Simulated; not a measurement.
## Cost against result

The pair of CO2 (SMILES O=C=O, atoms 1–3) and CH3F (SMILES CF, atoms 4–8), both closed shells, in one local arrangement (a lower one may exist), relaxed at PBE0-D4/def2-TZVP:

```xyz
8
angstrom
O 0.2346 1.0821 -2.6947
C 0.0064 0.0362 -2.2598
O -0.2242 -1.0211 -1.8475
C -0.0130 -0.0654 1.4058
F 0.1909 0.9006 0.4396
H 0.8868 -0.1451 2.0189
H -0.2187 -1.0172 0.9131
H -0.8626 0.2299 2.0246
```

Interaction energies are counterpoise-corrected; the time is that of the whole pair.

Basis: as named in each row; cores frozen in the correlated methods. B3LYP uses VWN-RPA correlation. Extrapolation: Hartree–Fock as exp(−7.88 √X), correlation as X^−2.97.

Times are rough, for one single point on 4 threads of a shared host (Arm Neoverse V2).

The estimate by CCSD(T) at an estimated basis limit (MP2 extrapolated from triple and quadruple zeta, plus CCSD(T) − MP2 in triple zeta) is -2.31 kcal/mol.

```
   method        basis  time (s)  interaction energy (kcal/mol)  method less estimate
       HF       STO-3G   under 1                          -0.54                  1.78
   PBE-D4       STO-3G   under 1                          -1.58                  0.73
    SPW92     def2-SVP   under 1                          -3.07                 -0.76
 B3LYP-D4        6-31G   under 1                          -2.96                 -0.65
   PBE-D4     def2-SVP   under 1                          -2.12                  0.20
  PBE0-D4     def2-SVP   under 1                          -2.24                  0.08
   PBE-D4  def2-TZVPPD         1                          -2.11                  0.20
revPBE-D4  def2-TZVPPD         2                          -1.73                  0.58
  BLYP-D4  def2-TZVPPD         2                          -1.95                  0.36
  PBE0-D4  def2-TZVPPD         2                          -2.15                  0.16
 B3LYP-D4  def2-TZVPPD         2                          -2.22                  0.09
 HSE06-D4  def2-TZVPPD         2                          -2.13                  0.18
  wB97M-V     def2-SVP         2                          -2.36                 -0.05
  CCSD(T)     def2-SVP         2                          -1.39                  0.92
r2SCAN-D4  def2-TZVPPD         2                          -2.42                 -0.11
   B2PLYP  def2-TZVPPD         4                          -1.53                  0.78
  wB97X-V  def2-TZVPPD         4                          -2.39                 -0.08
  wB97M-V  def2-TZVPPD         4                          -2.35                 -0.03
   B97M-V  def2-TZVPPD         5                          -2.26                  0.05
      MP2  def2-QZVPPD        11                          -2.10                  0.21
  CCSD(T)  def2-TZVPPD       110                          -2.09                  0.22
```

No T1 diagnostic of these runs exceeds 0.019.
